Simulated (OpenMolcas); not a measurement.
# quartet SiH3, step by step

Aim: a series of 9 runs (ROHF/3-21G, CASSCF(7,7)/3-21G, CASPT2(7,7)/3-21G, CASPT2[IPEA 0](7,7)/3-21G, SC-NEVPT2(7,7)/3-21G, PC-NEVPT2(7,7)/3-21G, MC-PDFT[tPBE](7,7)/3-21G, MRCI(7,7)/3-21G, and more) of quartet SiH3. 

The results are computed with OpenMolcas 26.06.

**1. The structure to begin with**

The species is SiH3 (4 atoms), meant as a quartet with charge 0. As SMILES of the parent species, `[SiH3]`. Geometry: relaxed at PBE0-D4/def2-TZVP. That shape belongs to the parent species and isn't relaxed for this state.

Bond lengths: Si1–H2 1.486 Å, Si1–H3 1.486 Å, Si1–H4 1.486 Å. Angles: H2–Si1–H3 111.2°, H2–Si1–H4 111.2°, H3–Si1–H4 111.2°.

**2. The energy at ROHF/3-21G (run 1)**

File step1.inp:

```
* H3Si Hartree-Fock
&GATEWAY
BasLib=$CurrDir
Coord
4
bohr
Si     0.55516374    -0.05083363    -0.30997178
H      1.05664036     1.25723479     2.12386319
H     -0.42337424    -2.64873462     0.11362923
H     -1.18842986     1.44233346    -1.92750175
Basis=3-21G
Group=NoSym
&SEWARD
&SCF
UHF
Spin=4
PrOrbitals=1 1
&RASSCF
FileOrb=$Project.UnaOrb
Spin=4
Nactel=3 0 0
Inactive=7
Ras2=3
OutOrbitals=Canonical
OrbListing=Nothing
```

The basis set 3-21G is read from a file made from the Basis Set Exchange's data (not shown).

Started as:

```console
export MOLCAS_MEM=1860
pymolcas step1.inp > step1.log
```

The log of the run:

```text
--- Start Module: gateway ---
[...]
--- Stop Module: gateway /rc=_RC_ALL_IS_WELL_ ---
[...]
      Basis functions           19
[...]
--- Start Module: scf ---
[...]
       Convergence after  26 Iterations
[...]
::    Total SCF energy                               -288.7560720669
[...]
      Total spin, S                                     1.5012835475
[...]
--- Stop Module: scf /rc=_RC_ALL_IS_WELL_ ---
--- Start Module: rasscf ---
[...]
      Number of active orbitals                  3
[...]
      Spin quantum number                      1.5
[...]
      Active orbitals                            3
[...]
      Number of CSFs                             1
[...]
      Number of root(s) required                 1
[...]
      Convergence after 14 iterations
[...]
      printout of CI-coefficients larger than  0.05 for root  1
      energy=    -288.754810
      conf/sym  111     Coeff  Weight
             1  uuu   1.00000 1.00000
      Natural orbitals and occupation numbers for root  1
      sym 1:   1.000000   1.000000   1.000000
      ************************************************************************************************************************
      *                                                    Final results                                                     *
[...]
::    RASSCF root number  1 Total energy:   -288.75481006
[...]
      Total electronic charge=   17.000000
      Total            charge=   -0.000000
[...]
      Dipole Moment (debye):
      Origin of the operator (angstrom)=    0.2556   -0.0234   -0.1427
                   X=  2.2976E-01               Y=  8.2388E-01               Z=  1.5653E+00           Total=  1.7837E+00
      Quadrupole Moment (debye*angstrom):
[...]
--- Stop Module: rasscf /rc=_RC_ALL_IS_WELL_ ---
[...]
```

Wall time 2.8 s (1 thread of Arm Neoverse V1, shared host); peak memory 0.37 GiB.

**3. The energy at CASSCF(7,7)/3-21G (run 2)**

File step2.input:

```
&GATEWAY
  BasLib
  $CurrDir
  Coord
  4
  bohr
  Si     0.55516374    -0.05083363    -0.30997178
  H      1.05664036     1.25723479     2.12386319
  H     -0.42337424    -2.64873462     0.11362923
  H     -1.18842986     1.44233346    -1.92750175
  Basis
  3-21G
  Group
  NoSym

&SEWARD

&RASSCF
  FileOrb
  $CurrDir/step1.RasOrb
  Spin
  4
  Nactel
  7 0 0
  Inactive
  5
  Ras2
  7
  OrbListing
  Nothing
```

The basis set 3-21G is read from a file made from the Basis Set Exchange's data (not shown).

Started as:

```console
export MOLCAS_MEM=1860
pymolcas step2.input > step2.log
```

The log of the run:

```text
--- Start Module: gateway ---
[...]
--- Stop Module: gateway /rc=_RC_ALL_IS_WELL_ ---
--- Start Module: seward ---
[...]
      Basis functions           19
--- Stop Module: seward /rc=_RC_ALL_IS_WELL_ ---
--- Start Module: rasscf ---
[...]
      Number of active orbitals                  7
[...]
      Spin quantum number                      1.5
[...]
      Active orbitals                            7
[...]
      Number of CSFs                           392
[...]
      Number of root(s) required                 1
[...]
      Convergence after 13 iterations
[...]
      printout of CI-coefficients larger than  0.05 for root  1
      energy=    -288.794905
      conf/sym  1111111     Coeff  Weight
             1  22uuu00   0.97421 0.94909
             5  2u2u0u0   0.06193 0.00384
             9  u22u00u  -0.09217 0.00850
            38  202uu0u  -0.06393 0.00409
            40  ud2uuu0   0.05543 0.00307
           181  20uuu20   0.06519 0.00425
[...]
      Natural orbitals and occupation numbers for root  1
      sym 1:   1.968735   1.948897   1.018027   1.001052   0.987445   0.031942   0.043902
      ************************************************************************************************************************
      *                                                    Final results                                                     *
[...]
::    RASSCF root number  1 Total energy:   -288.79490543
[...]
      Total electronic charge=   17.000000
      Total            charge=   -0.000000
[...]
      Dipole Moment (debye):
      Origin of the operator (angstrom)=    0.2556   -0.0234   -0.1427
                   X= -5.8712E-02               Y=  8.1965E-01               Z=  1.6650E+00           Total=  1.8567E+00
      Quadrupole Moment (debye*angstrom):
[...]
--- Stop Module: rasscf /rc=_RC_ALL_IS_WELL_ ---
[...]
```

Run time: 2.1 s. Hardware: 1 thread of Arm Neoverse V1, shared host; peak memory 0.37 GiB.


**4. A single-point energy at MRCI(7,7)/3-21G (run 8)**

File step8.inp:

```
>>> EXPORT MOLCAS_PRINT=2

&gateway
  baslib = $CurrDir
  coord
  4
  bohr
  Si     0.55516374    -0.05083363    -0.30997178
  H      1.05664036     1.25723479     2.12386319
  H     -0.42337424    -2.64873462     0.11362923
  H     -1.18842986     1.44233346    -1.92750175
  basis = 3-21G
  group = NoSym

&seward

&rasscf
  fileorb = $CurrDir/step2.RasOrb
  spin = 4
  nactel = 7 0 0
  inactive = 5
  ras2 = 7
  orblisting = Nothing

&motra
  lumorb
  frozen = 5

&guga
  electrons = 7
  spin = 4
  inactive = 0
  active = 7
  ciall = 1

&mrci
  sdci
```

The basis set 3-21G is read from a file made from the Basis Set Exchange's data (not shown).

Started as:

```console
export MOLCAS_MEM=1860
pymolcas step8.inp > step8.log
```

The log of the run:

```text
[...]
      Basis functions           19
[...]
      Number of active orbitals                  7
[...]
      Spin quantum number                      1.5
[...]
      Active orbitals                            7
[...]
      Number of CSFs                           392
[...]
      Number of root(s) required                 1
[...]
      Convergence after  6 iterations
[...]
      printout of CI-coefficients larger than  0.05 for root  1
      energy=    -288.794783
      conf/sym  1111111     Coeff  Weight
             1  22uuu00  -0.97269 0.94613
             5  2u2u0u0  -0.07086 0.00502
             9  u22u00u   0.09743 0.00949
            38  202uu0u   0.06432 0.00414
            40  ud2uuu0  -0.05611 0.00315
           181  20uuu20  -0.06604 0.00436
[...]
      Natural orbitals and occupation numbers for root  1
      sym 1:   1.967369   1.946749   1.020352   1.001053   0.985211   0.033882   0.045383
      ************************************************************************************************************************
      *                                                    Final results                                                     *
[...]
::    RASSCF root number  1 Total energy:   -288.79478339
[...]
      Dipole Moment (debye):
      Origin of the operator (angstrom)=    0.2556   -0.0234   -0.1427
                   X= -5.3518E-02               Y=  8.1731E-01               Z=  1.6583E+00           Total=  1.8495E+00
      Quadrupole Moment (debye*angstrom):
[...]
       (But an ACPF correction will be computed)
       USE THE DEFAULT ACPF G-VALUE GFAC=  0.28571428571428570
[...]
                      CI ENERGY:  -288.82011906
[...]
                ACPF CORRECTION:    -0.00124176
[...]
     ACPF CORRECTION:     -0.00124176
[...]
  CI State   1     Total energy:   -288.82011906     QDav:     -0.00177323     QACPF:     -0.00124176
[...]
```

It took 4.2 s on 1 thread of Arm Neoverse V1, shared host; peak memory 0.37 GiB.

**5. A single-point energy at MRACPF(7,7)/3-21G (run 9)**

File step9.input:

```
>>> EXPORT MOLCAS_PRINT=2

&GATEWAY
 BasLib = $CurrDir
 Coord
 4
 bohr
 Si     0.55516374    -0.05083363    -0.30997178
 H      1.05664036     1.25723479     2.12386319
 H     -0.42337424    -2.64873462     0.11362923
 H     -1.18842986     1.44233346    -1.92750175
 Basis = 3-21G
 Group = NoSym

&SEWARD

&RASSCF
 FileOrb = $CurrDir/step2.RasOrb
 Spin = 4
 Nactel = 7 0 0
 Inactive = 5
 Ras2 = 7
 OrbListing = Nothing

&MOTRA
 LumOrb
 Frozen = 5

&GUGA
 Electrons = 7
 Spin = 4
 Inactive = 0
 Active = 7
 CIAll = 1

&MRCI
 ACPF
```

The basis set 3-21G is read from a file made from the Basis Set Exchange's data (not shown).

Started as:

```console
export MOLCAS_MEM=1860
pymolcas step9.input > step9.log
```

The log of the run:

```text
--- Start Module: gateway ---
[...]
      Basis functions           19
[...]
      Number of active orbitals                  7
[...]
      Spin quantum number                      1.5
[...]
      Active orbitals                            7
[...]
      Number of CSFs                           392
[...]
      Number of root(s) required                 1
[...]
      Convergence after  6 iterations
[...]
      printout of CI-coefficients larger than  0.05 for root  1
      energy=    -288.794783
      conf/sym  1111111     Coeff  Weight
             1  22uuu00  -0.97269 0.94613
             5  2u2u0u0  -0.07086 0.00502
             9  u22u00u   0.09743 0.00949
            38  202uu0u   0.06432 0.00414
            40  ud2uuu0  -0.05611 0.00315
           181  20uuu20  -0.06604 0.00436
[...]
      Natural orbitals and occupation numbers for root  1
      sym 1:   1.967369   1.946749   1.020352   1.001053   0.985211   0.033882   0.045383
      ************************************************************************************************************************
      *                                                    Final results                                                     *
[...]
::    RASSCF root number  1 Total energy:   -288.79478339
[...]
      Dipole Moment (debye):
      Origin of the operator (angstrom)=    0.2556   -0.0234   -0.1427
                   X= -5.3518E-02               Y=  8.1731E-01               Z=  1.6583E+00           Total=  1.8495E+00
      Quadrupole Moment (debye*angstrom):
[...]
--- Start Module: guga ---
[...]
       USE THE DEFAULT ACPF G-VALUE GFAC=  0.28571428571428570
[...]
    MR ACPF CALCULATION.
[...]
            REFERENCE CI ENERGY:  -288.79478339
[...]
        ACPF CORRELATION ENERGY:    -0.02087041
                    ACPF ENERGY:  -288.81565380
[...]
  ACPF State   1     Total energy:   -288.81565380
[...]
```

Run time: 4.5 s. Hardware: 1 thread of Arm Neoverse V1, shared host; peak memory 0.37 GiB.

**6. All runs side by side**

```csv
run,level,active rule,inactive,energy (Eh),dipole moment (D) of the reference,wall time
1,ROHF/3-21G,–,–,-288.754810,1.78,2.8 s
2,"CASSCF(7,7)/3-21G",full valence,5,–,–,2.1 s
3,"CASPT2(7,7)/3-21G",full valence,5,–,–,2.1 s
4,"CASPT2[IPEA 0](7,7)/3-21G",full valence,5,–,–,2.1 s
5,"SC-NEVPT2(7,7)/3-21G",full valence,5,–,–,2.3 s
6,"PC-NEVPT2(7,7)/3-21G",full valence,5,–,–,2.3 s
7,"MC-PDFT[tPBE](7,7)/3-21G",full valence,5,–,–,2.3 s
8,"MRCI(7,7)/3-21G",full valence,5,–,–,4.2 s
9,"MRACPF(7,7)/3-21G",full valence,5,–,–,4.5 s
```

**7. Outcome**

| quantity | value |
| --- | --- |
| run 1, ROHF/3-21G: total energy | -288.75481 Eh |
| run 1, ROHF/3-21G: dipole moment | 1.78 D |

All runs together took 25 s, the longest 4.5 s. 8 of the 9 runs ended normally but are set aside, since settings or state are in doubt.
